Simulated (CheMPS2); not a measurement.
# A workflow on HOF (hypofluorous acid), part 2 of 3

CheMPS2 1.8.12. Earlier steps stand in the parts before.

**3. The distorted shape: a single-point energy at DMRG-CASSCF(10,9)/cc-pVDZ (active rotation N, ground state) (run 2)**

The input, prepare.py:

```python
from pyscf import ao2mo, cc, gto, mcscf, scf
from pyscf.tools import fcidump

geom = [
    ("O", (0.506939, -0.103237, 0.270703)),
    ("F", (-0.119491, 1.114343, 0.057083)),
    ("H", (-0.202430, -0.823300, -0.203980)),
]
mol = gto.M(
    atom=geom,
    basis="cc-pvdz",
    spin=0,
    verbose=3,
)
print("nao                      = %d" % (mol.nao))
mf = scf.RHF(mol)
mf.conv_tol = 1e-10
mf.max_cycle = 200
mf.kernel()
if not mf.converged:
    mf = mf.newton().run(mf.mo_coeff, mf.mo_occ)
print("E(SCF)                   = %.10f" % (mf.e_tot))
occ_no, mo = mcscf.addons.make_natural_orbitals(cc.CCSD(mf, frozen=2).run())
mf.mo_coeff = mo
cas = mcscf.CASCI(mf, 31, 14)
h1, ecore = cas.get_h1eff()
fcidump.from_integrals("FCIDUMP", h1, cas.get_h2eff(), 31, 14, nuc=ecore, ms=0)
```

The input, chemps2.input:

```
FCIDUMP = FCIDUMP
GROUP = 0
MULTIPLICITY = 1
NELECTRONS = 14
IRREP = 0
EXCITATION = 0
SWEEP_STATES = 75, 100, 100
SWEEP_ENERGY_CONV = 1e-04, 1e-04, 1e-06
SWEEP_MAX_SWEEPS = 2, 2, 6
SWEEP_NOISE_PREFAC = 0.05, 0.005, 0.0
SWEEP_DVDSON_RTOL = 1e-04, 1e-04, 1e-05
NOCC = 2
NACT = 9
NVIR = 20
SCF_STATE_AVG = FALSE
SCF_GRAD_THR = 1e-5
SCF_MAX_ITER = 30
SCF_DIIS_THR = 1e-2
SCF_ACTIVE_SPACE = N
PRINT_CORR = FALSE
TMP_FOLDER = .
```

On the command line:

```bash
$ python prepare.py && chemps2 --file=chemps2.input
```

Log:

```text
$ python prepare.py
nao                      = 33
converged SCF energy = -174.726580547658
E(SCF)                   = -174.7265805477
E(CCSD) = -175.1273014196931  E_corr = -0.4007208720353942

$ chemps2 --file=chemps2.input

Running chemps2 version 1.8.12 () with the following options:

   FCIDUMP            = FCIDUMP
   GROUP              = c1
   MULTIPLICITY       = 1
   NELECTRONS         = 14
   IRREP              = A
   EXCITATION         = 0
   SWEEP_STATES       = [ 75 ; 100 ; 100 ]
   SWEEP_ENERGY_CONV  = [ 0.0001 ; 0.0001 ; 1e-06 ]
   SWEEP_MAX_SWEEPS   = [ 2 ; 2 ; 6 ]
   SWEEP_NOISE_PREFAC = [ 0.05 ; 0.005 ; 0 ]
   SWEEP_DVDSON_RTOL  = [ 0.0001 ; 0.0001 ; 1e-05 ]
   NOCC               = [ 2 ]
   NACT               = [ 9 ]
   NVIR               = [ 20 ]
   SCF_STATE_AVG      = FALSE
   SCF_DIIS_THR       = 0.01
   SCF_GRAD_THR       = 1e-05
   SCF_MAX_ITER       = 30
   SCF_ACTIVE_SPACE   = N : natural orbitals
   SCF_MOLDEN         =
   CASPT2_CALC        = FALSE
   CASPT2_ORBS        = A : as specified in SCF_ACTIVE_SPACE
   CASPT2_IPEA        = 0
   CASPT2_IMAG        = 0
   CASPT2_CHECKPT     = FALSE
   CASPT2_CUMUL       = FALSE
   PRINT_CORR         = FALSE
   TMP_FOLDER         = .

CheMPS2::Hamiltonian : Reading FCIDUMP file FCIDUMP
CheMPS2::Hamiltonian : Finished reading FCIDUMP file FCIDUMP
NORB  = [ 31 ]
NOCC  = [ 2 ]
NDMRG = [ 9 ]
NVIRT = [ 20 ]
DMRGSCF::setupStart : Number of variables in the x-matrix = 238

   CheMPS2: a spin-adapted implementation of DMRG for ab initio quantum chemistry

   Stats: nIt(DAVIDSON) = 19
Energy at sites (7, 8) is -172.596491547408
   Stats: nIt(DAVIDSON) = 12
Energy at sites (6, 7) is -173.829230684657
   Stats: nIt(DAVIDSON) = 21
Energy at sites (5, 6) is -174.800777073875
   Stats: nIt(DAVIDSON) = 9
Energy at sites (4, 5) is -174.829694280669
   Stats: nIt(DAVIDSON) = 9
Energy at sites (3, 4) is -174.84447095871
   Stats: nIt(DAVIDSON) = 6
Energy at sites (2, 3) is -174.844245272321
   Stats: nIt(DAVIDSON) = 1
Energy at sites (1, 2) is -174.844245272321
******************************************************************
***  Information on left sweep 0 of instruction 0:
***     Elapsed wall time        = 0.624744 seconds
***     Minimum energy           = -174.84447095871
***     Maximum discarded weight = 0
******************************************************************
   Stats: nIt(DAVIDSON) = 1
Energy at sites (0, 1) is -174.844245272321
   Stats: nIt(DAVIDSON) = 1
Energy at sites (1, 2) is -174.844245272321
   Stats: nIt(DAVIDSON) = 1
Energy at sites (2, 3) is -174.844245272321
   Stats: nIt(DAVIDSON) = 7
Energy at sites (3, 4) is -174.844470959809
   Stats: nIt(DAVIDSON) = 11
Energy at sites (4, 5) is -174.864702025956
   Stats: nIt(DAVIDSON) = 4
Energy at sites (5, 6) is -174.864605178053
   Stats: nIt(DAVIDSON) = 1
Energy at sites (6, 7) is -174.864605178053
******************************************************************
***  Information on right sweep 0 of instruction 0:
***     Elapsed wall time        = 0.39749 seconds
***     Minimum energy           = -174.864702025956
***     Maximum discarded weight = 1.93118004723417e-05
***     Energy difference with respect to previous leftright sweep = 174.864605178053
******************************************************************
[... 7 site updates ...]
******************************************************************
***  Information on left sweep 1 of instruction 0:
***     Elapsed wall time        = 0.19287 seconds
***     Minimum energy           = -174.864702025179
***     Maximum discarded weight = 1.93004114172689e-05
******************************************************************
[... 7 site updates ...]
******************************************************************
***  Information on right sweep 1 of instruction 0:
***     Elapsed wall time        = 0.187523 seconds
***     Minimum energy           = -174.864703051491
***     Maximum discarded weight = 1.86904898950601e-05
***     Energy difference with respect to previous leftright sweep = 5.61532371534668e-06
******************************************************************
***  Information on completed instruction 0:
***     The reduced virtual dimension DSU(2)               = 75
***     The total number of reduced MPS variables          = 5140
***     Minimum energy encountered during all instructions = -174.864703051491
***     Minimum energy encountered during the last sweep   = -174.864703051491
***     Maximum discarded weight during the last sweep     = 1.86904898950601e-05
******************************************************************
[... 7 site updates ...]
******************************************************************
***  Information on left sweep 0 of instruction 1:
***     Elapsed wall time        = 0.225305 seconds
***     Minimum energy           = -174.864703051693
***     Maximum discarded weight = 1.13862247393238e-06
******************************************************************
[... 7 site updates ...]
[... 12 lines left out ...]
***     Maximum discarded weight during the last sweep     = 1.606078997173e-06
[... 12 lines left out ...]
***     Minimum energy           = -174.864711421669
[... 26 lines left out ...]
DMRGSCF::solve : Rotated the active space to natural orbitals, sorted according to the NOON.
[... 31 lines left out ...]
***     Maximum discarded weight during the last sweep     = 2.47366227565351e-06
[... 40 lines left out ...]
***     Maximum discarded weight during the last sweep     = 2.41723215235451e-06
[... 40 lines left out ...]
***     Maximum discarded weight during the last sweep     = 2.07332271666935e-05
[... 35 lines left out ...]
DMRGSCF::solve : Rotated the active space to natural orbitals, sorted according to the NOON.
[... 31 lines left out ...]
***     Maximum discarded weight during the last sweep     = 2.64483532829667e-06
[... 40 lines left out ...]
***     Maximum discarded weight during the last sweep     = 2.59256110395658e-06
[... 40 lines left out ...]
***     Maximum discarded weight during the last sweep     = 1.6416034811914e-05
[... 35 lines left out ...]
DMRGSCF::solve : Rotated the active space to natural orbitals, sorted according to the NOON.
[... 31 lines left out ...]
***     Maximum discarded weight during the last sweep     = 2.41657798614874e-06
[... 40 lines left out ...]
***     Maximum discarded weight during the last sweep     = 1.96697183508675e-06
[... 40 lines left out ...]
***     Maximum discarded weight during the last sweep     = 1.38933994507185e-05
[... 35 lines left out ...]
DMRGSCF::solve : Rotated the active space to natural orbitals, sorted according to the NOON.
[... 31 lines left out ...]
***     Maximum discarded weight during the last sweep     = 1.862525091764e-06
[... 40 lines left out ...]
***     Maximum discarded weight during the last sweep     = 1.80405244579443e-06
[... 40 lines left out ...]
***     Maximum discarded weight during the last sweep     = 1.24327057223781e-05
[... 35 lines left out ...]
DMRGSCF::solve : Rotated the active space to natural orbitals, sorted according to the NOON.
[... 34 lines left out ...]
***     Maximum discarded weight during the last sweep     = 1.7464260939823e-06
[... 51 lines left out ...]
***     Maximum discarded weight during the last sweep     = 1.71449693146832e-06
[... 51 lines left out ...]
***     Maximum discarded weight during the last sweep     = 1.87889552699579e-06
[... 48 lines left out ...]
***     Maximum discarded weight during the last sweep     = 1.52362381120468e-06
[... 48 lines left out ...]
***     Maximum discarded weight during the last sweep     = 1.84184453568565e-06
[... 51 lines left out ...]
***     Maximum discarded weight during the last sweep     = 1.86442893878889e-06
[... 48 lines left out ...]
***     Maximum discarded weight during the last sweep     = 1.56602395269125e-06
[... 51 lines left out ...]
***     Maximum discarded weight during the last sweep     = 1.87480091919971e-06
[... 48 lines left out ...]
***     Maximum discarded weight during the last sweep     = 1.52961100531799e-06
[... 48 lines left out ...]
***     Maximum discarded weight during the last sweep     = 1.84031728706209e-06
[... 51 lines left out ...]
***     Maximum discarded weight during the last sweep     = 1.86438235735156e-06
[... 48 lines left out ...]
***     Maximum discarded weight during the last sweep     = 1.57368655696637e-06
[... 51 lines left out ...]
***     Maximum discarded weight during the last sweep     = 1.86546654634916e-06
[... 48 lines left out ...]
***     Maximum discarded weight during the last sweep     = 1.56898672887344e-06
[... 51 lines left out ...]
***     Maximum discarded weight during the last sweep     = 1.56681241123474e-06
[... 48 lines left out ...]
***     Maximum discarded weight during the last sweep     = 1.83062860503476e-06
[... 19 lines left out ...]
DMRGSCF::augmentedHessianNR : Norm of the update = 0.00725660338457912
DMRGSCF::solve : DIIS has started. Active space not rotated to NOs anymore!
   DMRGSCFunitary::getLog : 2-norm of [ U - exp(ln(U)) ] (should be 0.0) = 9.74386302797738e-09
   DIIS::calculateParam : coefficients (newer vectors --> older vectors) : 0.0622793538842337	0.151548981533557	-0.186061978250143	0.594295521149046	-0.0137955941382851	-0.605350021507876	0.997083737329468

   CheMPS2: a spin-adapted implementation of DMRG for ab initio quantum chemistry

[... 4 sweeps ...]
******************************************************************
***  Information on completed instruction 0:
***     The reduced virtual dimension DSU(2)               = 75
***     The total number of reduced MPS variables          = 4989
***     Minimum energy encountered during all instructions = -174.872930977071
***     Minimum energy encountered during the last sweep   = -174.872929527302
***     Maximum discarded weight during the last sweep     = 1.1312723713968e-05
******************************************************************
[... 7 site updates ...]
******************************************************************
***  Information on left sweep 0 of instruction 1:
***     Elapsed wall time        = 0.222497 seconds
***     Minimum energy           = -174.872937012547
***     Maximum discarded weight = 8.0575901380301e-07
******************************************************************
[... 7 site updates ...]
******************************************************************
***  Information on right sweep 0 of instruction 1:
***     Elapsed wall time        = 0.196725 seconds
***     Minimum energy           = -174.872947190882
***     Maximum discarded weight = 1.51941190559437e-06
***     Energy difference with respect to previous leftright sweep = 7.14063237126084e-05
******************************************************************
***  Information on completed instruction 1:
***     The reduced virtual dimension DSU(2)               = 100
***     The total number of reduced MPS variables          = 7187
***     Minimum energy encountered during all instructions = -174.872947190882
***     Minimum energy encountered during the last sweep   = -174.872947190882
***     Maximum discarded weight during the last sweep     = 1.51941190559437e-06
******************************************************************
[... 7 site updates ...]
******************************************************************
***  Information on left sweep 0 of instruction 2:
***     Elapsed wall time        = 0.314813 seconds
***     Minimum energy           = -174.872947192085
***     Maximum discarded weight = 1.52332619311908e-06
******************************************************************
[... 7 site updates ...]
******************************************************************
***  Information on right sweep 0 of instruction 2:
***     Elapsed wall time        = 0.264662 seconds
***     Minimum energy           = -174.87294724253
***     Maximum discarded weight = 1.52340996322318e-06
***     Energy difference with respect to previous leftright sweep = 4.39779057614942e-08
******************************************************************
***  Information on completed instruction 2:
***     The reduced virtual dimension DSU(2)               = 100
***     The total number of reduced MPS variables          = 7151
***     Minimum energy encountered during all instructions = -174.87294724253
***     Minimum energy encountered during the last sweep   = -174.87294724253
***     Maximum discarded weight during the last sweep     = 1.52340996322318e-06
******************************************************************
********************************************
***  2-RDM and Correlations calculation  ***
********************************************
   N(N-1)                     = 90
   Double trace of DMRG 2-RDM = 90
   Econst + 0.5 * trace(2DM-A * Ham) = -174.872938638942
   NOON of irrep A = [ 1.99739893971909 , 1.98669863002238 , 1.98607699841021 , 1.96034867078442 , 1.93608508395034 , 0.0674788077337209 , 0.039187194456348 , 0.0136682767561326 , 0.0130573981673463 ].
   Single-orbital entropies (Hamiltonian index order is used!) = [ 0.0163081327610835 , 0.0723183066643705 , 0.0742409209386762 , 0.124349090029398 , 0.196466841214888 , 0.204607772278979 , 0.123322379126192 , 0.0759832370617124 , 0.0704432722393883 ].
   Idistance(0) = 0.92167120298328
   Idistance(1) = 2.60820308198081
   Idistance(2) = 10.8874080647977
***************************************************
***  Timing information 2-RDM and Correlations  ***
***************************************************
***     Elapsed wall time        = 0.093648 seconds
***************************************************
DMRGSCF::construct_gradient : Norm of the gradient = 0.0920385297689475
DMRGSCF::augmentedHessianNR : Augmented Hessian update found with 29 Davidson iterations.
DMRGSCF::augmentedHessianNR : Norm of the update = 0.0148885992978129
Info on system( rm CheMPS2_DIIS.h5 ) = 0
```

Wall time 80 s (1 thread of Arm Neoverse V1, shared host); peak memory 0.11 GiB.

The iterations ended before the threshold was met.

[end of part 2 of 3]
